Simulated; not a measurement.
# Volume per atom (Å³) in related cells

A. Mo (bcc, Im-3m)
B. MoSi2 (I4/mmm)

Computed with an electronic-structure code (plane waves, PAW), its PAW set soft_1. Each column's cells are at rest at that level. The structures are the rest points that the relaxations reached, not proven lowest.

```tsv
cell	PBE	r2SCAN (own geometry)
A	15.80	15.64
B	13.58	13.36
```

With PBE the value of A exceeds that of B by 2.22 Å³. With r2SCAN (own geometry) the value of A exceeds that of B by 2.28 Å³.

The program is a quantum-chemistry and plane-wave code.
